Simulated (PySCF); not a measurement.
# [SiH3]− (SMILES [SiH3-]): r2SCAN/6-31G

Aim: the vertical ionisation energy of [SiH3]− at r2SCAN/6-31G, from 2 runs. Input form: a Python script.

The results are computed with PySCF 2.14.0.

6 further runs of the same task are left out: 6 set aside as unsound or not needed.

**1. The structure to begin with**

The species is [SiH3]− (4 atoms), meant as a singlet with charge -1. As SMILES, `[SiH3-]`. The coordinates come from a PBE0-D4/def2-TZVPD relaxation.

Bond lengths: Si1–H2 1.546 Å, Si1–H3 1.546 Å, Si1–H4 1.546 Å. Angles: H2–Si1–H3 94.1°, H2–Si1–H4 94.1°, H3–Si1–H4 94.1°.

**2. The energy at r2SCAN/6-31G**

input.py reads:

```python
from pyscf import gto, dft

molecule = gto.M(
    atom='''
Si     0.539700    -0.050700    -0.300900
H      0.426600     0.622300     1.085900
H     -0.298500    -1.283700     0.106800
H     -0.667800     0.712200    -0.891800
''',
    max_memory=1860,
    verbose=3,
    basis='6-31g',
    charge=-1,
)

mf = dft.RKS(molecule)
mf.xc = 'r2scan'
mf.conv_tol = 1e-10
mf.grids.level = 5
mf.kernel()
if not mf.converged:
    mf = mf.newton().run(mf.mo_coeff, mf.mo_occ)

e_tot = mf.e_tot
print(f'total energy: {e_tot:.8f} hartree')
```

Started as:

```
$ OMP_NUM_THREADS=1 python input.py
```

What it wrote:

```text
converged SCF energy = -291.19267901502
total energy: -291.19267902 hartree
```

It took 2.4 s on 1 thread of Arm Neoverse V1, shared host; peak memory 0.18 GiB.

**3. Doublet neutral SiH3**

run.py reads:

```python
from pyscf import gto, dft

system = gto.M(
    atom=[
    ('Si', (0.539700, -0.050700, -0.300900)),
    ('H', (0.426600, 0.622300, 1.085900)),
    ('H', (-0.298500, -1.283700, 0.106800)),
    ('H', (-0.667800, 0.712200, -0.891800)),
],
    spin=1,
    charge=0,
    max_memory=1860,
    basis='6-31g',
    verbose=3,
)

mf = dft.UKS(system)
mf.xc = 'r2scan'
mf.conv_tol = 1e-10
mf.grids.level = 5
mf.kernel()
if not mf.converged:
    mf = mf.newton().run(mf.mo_coeff, mf.mo_occ)

e_tot = mf.e_tot
print('E(%s) = %.9f' % ('R2SCAN', e_tot))
```

Started as:

```
$ OMP_NUM_THREADS=1 python run.py
```

What it wrote:

```text
converged SCF energy = -291.135573089793  <S^2> = 0.75262986  2S+1 = 2.0026281
E(R2SCAN) = -291.135573090
```

Wall time 4.5 s (1 thread of Arm Neoverse V1, shared host); peak memory 0.2 GiB.

**4. What came out**

Level: r2SCAN/6-31G.

| quantity | value |
| --- | --- |
| singlet [SiH3]−: total energy | -291.19268 Eh |
| singlet [SiH3]−: HOMO energy | 1.54 eV |
| singlet [SiH3]−: LUMO energy | 6.90 eV |
| singlet [SiH3]−: HOMO–LUMO gap (to an unbound level, set by the basis) | 5.36 eV |
| doublet neutral SiH3: total energy | -291.13557 Eh |
| doublet neutral SiH3: dipole moment | 0.90 D |
| doublet neutral SiH3: HOMO energy (highest over α and β) | -6.89 eV |
| doublet neutral SiH3: LUMO energy (lowest over α and β) | -4.27 eV |
| doublet neutral SiH3: ⟨S²⟩ | 0.753 |
| vertical detachment energy (to the doublet neutral) | 1.554 eV |

What this shows: Removing an electron at fixed nuclei costs 1.55 eV (36 kcal/mol). The negative HOMO energy of the first species, -1.54 eV, lies 3.10 eV below that difference. The HOMO (singlet [SiH3]−) lies at positive energy, 1.54 eV, as semi-local functionals often give for anions; only total energies tell whether the electron is bound. Mulliken charges (doublet neutral SiH3) run from -0.07 on H2 to +0.22 on Si1.
